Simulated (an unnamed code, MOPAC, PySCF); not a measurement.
System: spiropentane, C$_{5}$H$_{8}$, net charge 0, singlet state. SMILES: C1CC12CC2
Coordinates optimised at B3LYP-D3(BJ)/def2-TZVP (unnamed code):
```
C
C 1 1.4770
H 2 1.0830 1 118.52
H 2 1.0830 3 114.62 1 -147.87
C 1 1.4770 2 62.21 3 106.69
H 5 1.0830 1 118.52 2 106.69
H 5 1.0830 6 114.62 1 -147.87
C 1 1.4770 2 137.15 3 -122.74
H 8 1.0830 1 118.52 2 -122.74
H 8 1.0830 9 114.62 1 -147.87
C 1 1.4770 2 137.15 3 -23.88
H 11 1.0830 1 118.52 2 122.74
H 11 1.0830 12 114.62 1 147.87
```
Charge 0, spin multiplicity 1.

Unscaled harmonic wavenumbers (cm⁻¹) in rising order, each level at the stationary point that it reaches from this structure (no distance between atoms moves by over 0.3 Å); the order of modes can differ between levels, and a negative number is imaginary. B3LYP-D3(BJ)/def2-TZVP (PySCF, at the structure above): 294, 306, 306, 602, 791, 791, 846, 891, 891, 896, 1016, 1028, 1054, 1075, 1082, 1082, 1172, 1182, 1184, 1184, 1437, 1468, 1468, 1498, 1575, 3116, 3116, 3118, 3119, 3188, 3189, 3202, 3202.

AM1 (MOPAC): 264, 322, 322, 730, 804, 804, 858, 915, 936, 936, 1074, 1105, 1137, 1141, 1172, 1194, 1194, 1198, 1198, 1335, 1426, 1428, 1428, 1481, 1916, 3133, 3133, 3153, 3153, 3191, 3192, 3201, 3201. Zero-point energy 73.9 against 72.0 kcal/mol; where all levels lie over 400 cm⁻¹, the wavenumbers are on average 1.040 times those of B3LYP-D3(BJ)/def2-TZVP.

HF/3-21G (unnamed code): 312, 312, 323, 612, 865, 865, 925, 936, 936, 938, 1072, 1135, 1171, 1225, 1244, 1244, 1282, 1293, 1308, 1308, 1546, 1613, 1613, 1640, 1659, 3309, 3309, 3316, 3317, 3388, 3389, 3404, 3404. Zero-point energy 77.5 against 72.0 kcal/mol; where all levels lie over 400 cm⁻¹, the wavenumbers are on average 1.083 times those of B3LYP-D3(BJ)/def2-TZVP.

B3LYP/6-31G* (unnamed code): 291, 304, 304, 607, 795, 795, 846, 895, 895, 911, 1027, 1035, 1063, 1085, 1085, 1096, 1183, 1192, 1192, 1194, 1455, 1491, 1491, 1522, 1592, 3128, 3128, 3130, 3132, 3200, 3201, 3213, 3213. Zero-point energy 72.5 against 72.0 kcal/mol; where all levels lie over 400 cm⁻¹, the wavenumbers are on average 1.008 times those of B3LYP-D3(BJ)/def2-TZVP.
